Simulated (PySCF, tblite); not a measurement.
# CBrF3: bond homolysis, part 2 of 2

tblite 0.8.0 and PySCF 2.14.0. Atoms count from 0.

## 16. Single point (F radical): M06-2X/def2-TZVP

Geometry: atom.

The job: settings as JSON, then the geometry in Å.

```
{"job": {"kind": "sp", "xc": "M06-2X", "basis": "def2-TZVP", "grid": 3}, "charge": 0, "multiplicity": 2}
F      0.000000     0.000000     0.000000
```

Output:

```text
coarse grid: 5304 points
cycle   1  E = -99.7281327688  dE = -1.695e-01  |g| = 1.342e-01  |ddm| = 4.739e-01
cycle   2  E = -99.7322647407  dE = -4.132e-03  |g| = 6.370e-02  |ddm| = 6.877e-02
cycle   3  E = -99.7332148901  dE = -9.501e-04  |g| = 1.932e-02  |ddm| = 3.113e-02
cycle   4  E = -99.7333342605  dE = -1.194e-04  |g| = 2.374e-03  |ddm| = 9.110e-03
cycle   5  E = -99.7333384930  dE = -4.232e-06  |g| = 3.445e-04  |ddm| = 2.480e-03
final grid: 14264 points
cycle   6  E = -99.7337317344  dE = -1.026e-06  |g| = 4.039e-04  |ddm| = 9.940e-04
cycle   7  E = -99.7337319991  dE = -2.646e-07  |g| = 2.618e-04  |ddm| = 4.357e-04
cycle   8  E = -99.7337322459  dE = -2.469e-07  |g| = 2.397e-04  |ddm| = 4.545e-04
cycle   9  E = -99.7337324274  dE = -1.815e-07  |g| = 2.264e-04  |ddm| = 3.348e-04
cycle  10  E = -99.7337325572  dE = -1.297e-07  |g| = 2.266e-04  |ddm| = 2.399e-04
cycle  11  E = -99.7337305167  dE =  2.040e-06  |g| = 2.252e-04  |ddm| = 3.786e-03
cycle  12  E = -99.7337290522  dE =  1.465e-06  |g| = 2.244e-04  |ddm| = 2.744e-03
cycle  13  E = -99.7337273573  dE =  1.695e-06  |g| = 2.480e-04  |ddm| = 3.399e-03
cycle  14  E = -99.7337280277  dE = -6.704e-07  |g| = 2.879e-04  |ddm| = 1.288e-03
cycle  15  E = -99.7337293951  dE = -1.367e-06  |g| = 5.646e-04  |ddm| = 7.052e-03
cycle  16  E = -99.7337305193  dE = -1.124e-06  |g| = 3.459e-04  |ddm| = 5.627e-03
cycle  17  E = -99.7337332404  dE = -2.721e-06  |g| = 5.319e-04  |ddm| = 3.002e-02
cycle  18  E = -99.7337333039  dE = -6.357e-08  |g| = 7.222e-04  |ddm| = 3.493e-03
cycle  19  E = -99.7337330849  dE =  2.190e-07  |g| = 8.008e-04  |ddm| = 6.414e-03
cycle  20  E = -99.7337333057  dE = -2.208e-07  |g| = 4.631e-04  |ddm| = 3.318e-03
cycle  21  E = -99.7337333680  dE = -6.231e-08  |g| = 1.455e-04  |ddm| = 6.035e-04
cycle  22  E = -99.7337334065  dE = -3.846e-08  |g| = 8.637e-06  |ddm| = 2.577e-03
cycle  23  E = -99.7337334027  dE =  3.776e-09  |g| = 8.627e-06  |ddm| = 4.066e-04
converged SCF energy = -99.7337334027
```

Run time: 0.67 s. Hardware: 1 thread of Arm Neoverse V2, shared host.

## 17. Single point (CBrF₂ radical): M06-2X/def2-TZVP

Geometry: PBE0-D3(BJ)/def2-SVP.

The job: settings as JSON, then the geometry in Å.

```
{"job": {"kind": "sp", "xc": "M06-2X", "basis": "def2-TZVP", "grid": 3}, "charge": 0, "multiplicity": 2}
C     -0.107313     0.003952     0.111593
F     -0.863715     0.760911     0.864328
F      0.207091     0.623181    -0.998837
Br     1.371408    -0.761214     1.021808
```

Output:

```text
coarse grid: 23112 points
cycle   1  E = -2811.8168377457  dE = -4.051e-01  |g| = 5.266e-01  |ddm| = 1.521e+00
cycle   2  E = -2811.7651314256  dE =  5.171e-02  |g| = 6.884e-01  |ddm| = 7.704e-01
cycle   3  E = -2811.9297664429  dE = -1.646e-01  |g| = 5.041e-02  |ddm| = 3.428e-01
cycle   4  E = -2811.9309341648  dE = -1.168e-03  |g| = 1.890e-02  |ddm| = 5.530e-02
cycle   5  E = -2811.9313433353  dE = -4.092e-04  |g| = 6.604e-03  |ddm| = 4.154e-02
cycle   6  E = -2811.9314515877  dE = -1.083e-04  |g| = 2.944e-03  |ddm| = 2.455e-02
cycle   7  E = -2811.9314674174  dE = -1.583e-05  |g| = 1.353e-03  |ddm| = 9.209e-03
cycle   8  E = -2811.9314694050  dE = -1.988e-06  |g| = 5.905e-04  |ddm| = 2.474e-03
final grid: 63072 points
cycle   9  E = -2811.9319852804  dE = -4.911e-06  |g| = 1.559e-03  |ddm| = 5.554e-03
cycle  10  E = -2811.9319854417  dE = -1.612e-07  |g| = 1.470e-03  |ddm| = 1.587e-03
cycle  11  E = -2811.9319860856  dE = -6.440e-07  |g| = 1.579e-04  |ddm| = 8.165e-04
cycle  12  E = -2811.9319861073  dE = -2.164e-08  |g| = 7.211e-05  |ddm| = 2.145e-04
cycle  13  E = -2811.9319861137  dE = -6.426e-09  |g| = 3.899e-05  |ddm| = 1.199e-04
converged SCF energy = -2811.9319861137
```

Wall time 9.8 s (1 thread of Arm Neoverse V2, shared host); peak memory 0.57 GiB.

## 18. Bond homolysis: M06-2X/def2-TZVP

This step combines the energies above: geometries from PBE0-D3(BJ)/def2-SVP, zero-point and thermal terms from PBE0-D3(BJ)/def2-SVP.

The job: settings as JSON, then the geometry in Å.

```
{"job": {"kind": "bd", "cap": 8, "geom": {"xc": "PBE0", "basis": "def2-SVP", "d3": "d3bj", "grid": 1}, "hess": 1, "level": {"xc": "M06-2X", "basis": "def2-TZVP", "grid": 3}}, "charge": 0, "multiplicity": 1}
F     -0.569788    -0.611515    -1.079211
C     -0.112055     0.004737    -0.008374
F     -0.595871    -0.587594     1.064391
F     -0.522703     1.256287    -0.026904
Br     1.817660    -0.056209     0.015727
```

Output (the driver's rows laid out field by field):

```text
homolysis bond by bond, M06-2X/def2-TZVP // PBE0-D3(BJ)/def2-SVP

row 1
  atoms                   1 4
  elements                C Br
  length                  1.9308
  fragments               formula CF3, charge 0, multiplicity 2, smiles F[C](F)F, kept yes, pieces 1, point_group C3v, largest_spin C 0.805; formula Br, charge 0, multiplicity 2, smiles [Br], kept yes, pieces 1
  electronic              296.71
  zero_kelvin             290.56
  enthalpy                293.86
  free_energy             250.48

row 2
  atoms                   0 1
  elements                F C
  length                  1.3176
  fragments               formula F, charge 0, multiplicity 2, smiles [F], kept yes, pieces 1; formula CBrF2, charge 0, multiplicity 2, smiles F[C](F)Br, kept yes, pieces 1, point_group Cs, largest_spin C 0.775
  electronic              518.37
  zero_kelvin             505.72
  enthalpy                510.37
  free_energy             462.3
```

Wall time 2.4 min (1 thread of Arm Neoverse V2, shared host); peak memory 0.57 GiB.

Some single points behind these values are not shown above.

Dissociation energies (kJ/mol, gas phase, 298 K for the thermal columns):

| bond | fragments | electronic | enthalpy | free energy |
| --- | --- | --- | --- | --- |
| C1–Br4 | F[C](F)F + [Br] | 296.7 | 293.9 | 250.5 |
| F0–C1 | [F] + F[C](F)Br | 518.4 | 510.4 | 462.3 |

## 19. Single point (CBrF₃): M06-L/pcseg-1

Geometry: PBE0-D3(BJ)/def2-SVP.

The job: settings as JSON, then the geometry in Å.

```
{"job": {"kind": "sp", "xc": "M06-L", "basis": "pcseg-1", "grid": 1}, "charge": 0, "multiplicity": 1}
F     -0.569788    -0.611515    -1.079211
C     -0.112055     0.004737    -0.008374
F     -0.595871    -0.587594     1.064391
F     -0.522703     1.256287    -0.026904
Br     1.817660    -0.056209     0.015727
```

Output:

```text
final grid: 28416 points
cycle   1  E = -2911.1332523069  dE = -2.961e-01  |g| = 7.995e-01  |ddm| = 2.339e+00
cycle   2  E = -2910.8652372650  dE =  2.680e-01  |g| = 1.477e+00  |ddm| = 1.333e+00
cycle   3  E = -2911.2481458982  dE = -3.829e-01  |g| = 4.462e-02  |ddm| = 9.181e-01
cycle   4  E = -2911.2481976372  dE = -5.174e-05  |g| = 4.396e-02  |ddm| = 1.027e-01
cycle   5  E = -2911.2487483798  dE = -5.507e-04  |g| = 5.121e-03  |ddm| = 5.625e-02
cycle   6  E = -2911.2487531038  dE = -4.724e-06  |g| = 6.372e-04  |ddm| = 4.431e-03
cycle   7  E = -2911.2487532300  dE = -1.262e-07  |g| = 9.780e-05  |ddm| = 8.544e-04
cycle   8  E = -2911.2487532322  dE = -2.189e-09  |g| = 3.056e-05  |ddm| = 1.508e-04
converged SCF energy = -2911.2487532322
```

Run time: 2.4 s. Hardware: 1 thread of Arm Neoverse V2, shared host.

## 20. Single point (CF3 radical): M06-L/pcseg-1

Geometry: PBE0-D3(BJ)/def2-SVP.

The job: settings as JSON, then the geometry in Å.

```
{"job": {"kind": "sp", "xc": "M06-L", "basis": "pcseg-1", "grid": 1}, "charge": 0, "multiplicity": 2}
F     -0.536321    -0.618810    -1.101364
C     -0.151291     0.015041    -0.020564
F     -0.561332    -0.593804     1.065363
F     -0.531006     1.269032    -0.039239
```

Output:

```text
final grid: 21080 points
cycle   1  E = -337.3577934405  dE =  6.402e-01  |g| = 4.755e-01  |ddm| = 1.641e+00
cycle   2  E = -337.2163520805  dE =  1.414e-01  |g| = 8.069e-01  |ddm| = 7.673e-01
cycle   3  E = -337.4357586710  dE = -2.194e-01  |g| = 3.804e-02  |ddm| = 4.690e-01
cycle   4  E = -337.4362092603  dE = -4.506e-04  |g| = 1.170e-02  |ddm| = 2.793e-02
cycle   5  E = -337.4362693545  dE = -6.009e-05  |g| = 2.662e-03  |ddm| = 1.590e-02
cycle   6  E = -337.4362734366  dE = -4.082e-06  |g| = 7.441e-04  |ddm| = 2.848e-03
cycle   7  E = -337.4362737850  dE = -3.484e-07  |g| = 3.031e-04  |ddm| = 1.160e-03
cycle   8  E = -337.4362738068  dE = -2.184e-08  |g| = 2.109e-04  |ddm| = 3.127e-04
cycle   9  E = -337.4362738222  dE = -1.539e-08  |g| = 2.025e-05  |ddm| = 1.392e-04
cycle  10  E = -337.4362738224  dE = -2.204e-10  |g| = 2.857e-06  |ddm| = 2.005e-05
converged SCF energy = -337.4362738224
```

Wall time 1.4 s (1 thread of Arm Neoverse V2, shared host).

## 21. Single point (F radical): M06-L/pcseg-1

Geometry: atom.

The job: settings as JSON, then the geometry in Å.

```
{"job": {"kind": "sp", "xc": "M06-L", "basis": "pcseg-1", "grid": 1}, "charge": 0, "multiplicity": 2}
F      0.000000     0.000000     0.000000
```

Output:

```text
final grid: 5304 points
cycle   1  E = -99.6871602760  dE = -5.889e-02  |g| = 9.238e-02  |ddm| = 6.429e-01
cycle   2  E = -99.6906767763  dE = -3.517e-03  |g| = 2.298e-02  |ddm| = 6.846e-02
cycle   3  E = -99.6907392943  dE = -6.252e-05  |g| = 2.066e-02  |ddm| = 2.549e-02
cycle   4  E = -99.6908778725  dE = -1.386e-04  |g| = 8.315e-04  |ddm| = 1.193e-02
cycle   5  E = -99.6908788566  dE = -9.841e-07  |g| = 2.712e-04  |ddm| = 1.983e-03
cycle   6  E = -99.6908793536  dE = -4.970e-07  |g| = 2.644e-04  |ddm| = 1.578e-03
cycle   7  E = -99.6908907189  dE = -1.137e-05  |g| = 1.062e-03  |ddm| = 8.195e-02
cycle   8  E = -99.6908910881  dE = -3.692e-07  |g| = 8.811e-04  |ddm| = 4.675e-03
cycle   9  E = -99.6908911289  dE = -4.086e-08  |g| = 5.418e-04  |ddm| = 4.351e-03
cycle  10  E = -99.6908910706  dE =  5.834e-08  |g| = 3.664e-04  |ddm| = 2.449e-02
cycle  11  E = -99.6908914236  dE = -3.530e-07  |g| = 1.224e-04  |ddm| = 5.146e-03
cycle  12  E = -99.6908915400  dE = -1.164e-07  |g| = 1.870e-04  |ddm| = 1.754e-03
cycle  13  E = -99.6908924129  dE = -8.729e-07  |g| = 4.111e-04  |ddm| = 1.748e-02
cycle  14  E = -99.6908925813  dE = -1.684e-07  |g| = 3.876e-04  |ddm| = 3.096e-03
cycle  15  E = -99.6908926088  dE = -2.744e-08  |g| = 4.353e-05  |ddm| = 6.942e-03
cycle  16  E = -99.6908933824  dE = -7.736e-07  |g| = 2.131e-04  |ddm| = 3.176e-02
cycle  17  E = -99.6908929829  dE =  3.995e-07  |g| = 4.984e-05  |ddm| = 2.254e-02
cycle  18  E = -99.6908933063  dE = -3.234e-07  |g| = 3.965e-05  |ddm| = 1.277e-02
cycle  19  E = -99.6908934031  dE = -9.675e-08  |g| = 2.356e-05  |ddm| = 1.106e-02
cycle  20  E = -99.6908934006  dE =  2.479e-09  |g| = 2.921e-05  |ddm| = 2.516e-03
converged SCF energy = -99.6908934006
```

Run time: 0.19 s. Hardware: 1 thread of Arm Neoverse V2, shared host.

## 22. Single point (CBrF2 radical): M06-L/pcseg-1

Geometry: PBE0-D3(BJ)/def2-SVP.

The job: settings as JSON, then the geometry in Å.

```
{"job": {"kind": "sp", "xc": "M06-L", "basis": "pcseg-1", "grid": 1}, "charge": 0, "multiplicity": 2}
C     -0.107313     0.003952     0.111593
F     -0.863715     0.760911     0.864328
F      0.207091     0.623181    -0.998837
Br     1.371408    -0.761214     1.021808
```

Output:

```text
final grid: 23112 points
cycle   1  E = -2811.3116990341  dE = -5.424e-01  |g| = 3.966e-01  |ddm| = 1.746e+00
cycle   2  E = -2811.1689320678  dE =  1.428e-01  |g| = 7.370e-01  |ddm| = 7.460e-01
cycle   3  E = -2811.3706154587  dE = -2.017e-01  |g| = 3.912e-02  |ddm| = 4.957e-01
cycle   4  E = -2811.3712043644  dE = -5.889e-04  |g| = 1.930e-02  |ddm| = 6.347e-02
cycle   5  E = -2811.3713832431  dE = -1.789e-04  |g| = 1.182e-02  |ddm| = 4.004e-02
cycle   6  E = -2811.3714597850  dE = -7.654e-05  |g| = 1.658e-03  |ddm| = 1.655e-02
cycle   7  E = -2811.3714619653  dE = -2.180e-06  |g| = 4.718e-04  |ddm| = 2.795e-03
cycle   8  E = -2811.3714621563  dE = -1.911e-07  |g| = 1.602e-04  |ddm| = 9.642e-04
cycle   9  E = -2811.3714621669  dE = -1.060e-08  |g| = 1.224e-04  |ddm| = 2.284e-04
cycle  10  E = -2811.3714621717  dE = -4.779e-09  |g| = 3.632e-05  |ddm| = 1.003e-04
converged SCF energy = -2811.3714621717
```

Run time: 2.5 s. Hardware: 1 thread of Arm Neoverse V2, shared host.

## 23. Bond homolysis: M06-L/pcseg-1

This step combines the energies above: geometries from PBE0-D3(BJ)/def2-SVP, zero-point and thermal terms from PBE0-D3(BJ)/def2-SVP.

The job: settings as JSON, then the geometry in Å.

```
{"job": {"kind": "bd", "cap": 8, "geom": {"xc": "PBE0", "basis": "def2-SVP", "d3": "d3bj", "grid": 1}, "hess": 1, "level": {"xc": "M06-L", "basis": "pcseg-1", "grid": 1}}, "charge": 0, "multiplicity": 1}
F     -0.569788    -0.611515    -1.079211
C     -0.112055     0.004737    -0.008374
F     -0.595871    -0.587594     1.064391
F     -0.522703     1.256287    -0.026904
Br     1.817660    -0.056209     0.015727
```

Output (the driver's rows laid out field by field):

```text
homolysis bond by bond, M06-L/pcseg-1 // PBE0-D3(BJ)/def2-SVP

row 1
  atoms                   1 4
  elements                C Br
  length                  1.9308
  fragments               formula CF3, charge 0, multiplicity 2, smiles F[C](F)F, kept yes, pieces 1, point_group C3v, largest_spin C 0.76; formula Br, charge 0, multiplicity 2, smiles [Br], kept yes, pieces 1
  electronic              285.87
  zero_kelvin             279.71
  enthalpy                283.02
  free_energy             239.64

row 2
  atoms                   0 1
  elements                F C
  length                  1.3176
  fragments               formula F, charge 0, multiplicity 2, smiles [F], kept yes, pieces 1; formula CBrF2, charge 0, multiplicity 2, smiles F[C](F)Br, kept yes, pieces 1, point_group Cs, largest_spin C 0.723
  electronic              489.39
  zero_kelvin             476.74
  enthalpy                481.39
  free_energy             433.32
```

Wall time 6.9 s (1 thread of Arm Neoverse V2, shared host).

Some single points behind these values are not shown above.

Dissociation energies (kJ/mol, gas phase, 298 K for the thermal columns):

| bond | fragments | electronic | enthalpy | free energy |
| --- | --- | --- | --- | --- |
| C1–Br4 | F[C](F)F + [Br] | 285.9 | 283.0 | 239.6 |
| F0–C1 | [F] + F[C](F)Br | 489.4 | 481.4 | 433.3 |

## 24. What came out

The summary covers parts 1 to 2.

| quantity | value |
| --- | --- |
| strongest single infrared mode (GFN2-xTB) | 1120 cm⁻¹, 326 km/mol |
| zero-point energy (GFN2-xTB) | 8.1 kcal/mol |
| point group | C3v |
| rotational constants (main isotopes) | 5.79, 2.10, 2.10 GHz |
| bond enthalpy (ΔH), C1–Br4 (M06-2X/def2-TZVP) | 293.9 kJ/mol |
| bond enthalpy (ΔH), F0–C1 (M06-2X/def2-TZVP) | 510.4 kJ/mol |
| bond enthalpy (ΔH), C1–Br4 (M06-L/pcseg-1) | 283.0 kJ/mol |
| bond enthalpy (ΔH), F0–C1 (M06-L/pcseg-1) | 481.4 kJ/mol |

What this shows: All 9 modes are real, so the xTB geometry is a minimum. GFN2-xTB is a fitted tight-binding method: band positions and strengths are rough. Its intensities can rank the bands wrongly. With PBE0/def2-SVP, its start was all but relaxed already: 2 steps gained 1.1 meV. Steps that list no spin-orbit terms leave them out, which matters at and beside the heavy atoms. At M06-2X/def2-TZVP the bond enthalpy (ΔH) runs from 293.9 kJ/mol (C1–Br4) to 510.4 kJ/mol (F0–C1). At M06-L/pcseg-1 the bond enthalpy (ΔH) runs from 283.0 kJ/mol (C1–Br4) to 481.4 kJ/mol (F0–C1).
